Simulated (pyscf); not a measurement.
`[Li][CH3]` + `[H]` [doublet] → `[Li]` [doublet] + `[CH4]`, a substitution at C (doublet surface; C–Li broken, C–H formed). Single points on ωB97X-D3(BJ)/def2-SVP structures (PySCF, gas phase). Correlated levels are frozen-core, on RHF or UHF. ΔMP2 is the change of the MP2 total energy from the triple- to the quadruple-zeta basis. Energies in eV from the separated reactants.

AM1 to PM7: differences of heats of formation from MOPAC, which are fitted to 298 K values and so differ in kind from electronic energies by zero-point and thermal terms. Open shells are spin-unrestricted. 

Task: In single points PM6 puts the saddle at -0.02 eV and the reaction energy at -0.16 eV. Should these be trusted to within a few kcal/mol? Compare with CCSD(T)/def2-TZVPP + ΔMP2(QZVPP).

Result: CCSD(T)/def2-TZVPP + ΔMP2(QZVPP) gives ΔE‡ = 0.17 eV and ΔE = -2.76 eV. PM6 lies 0.19 eV under it in the barrier and 2.60 eV over it in the reaction energy, so on this step it does not hold to within 0.13 eV. At PM6 this geometry lies under one side, so its ΔE‡ may be no barrier of that level. CCSD(T)/def2-TZVPP + ΔMP2(QZVPP) has limits of its own. One saddle was located; it need not be the lowest between these sides. The angle at the attacked C is 180°. The CCSD(T) − MP2 part came from the unnamed code, without density fitting, on the same reference. An open-shell T1 diagnostic exceeds 0.045. A UHF reference is spin-contaminated (<S²> up to 1.16), which harms MP2 most. Only the 1s shell of C is frozen: that of Li is correlated in the MP2 and CC values, and def2-TZVPP describes its correlation poorly, which can shift differences by a few kcal/mol.
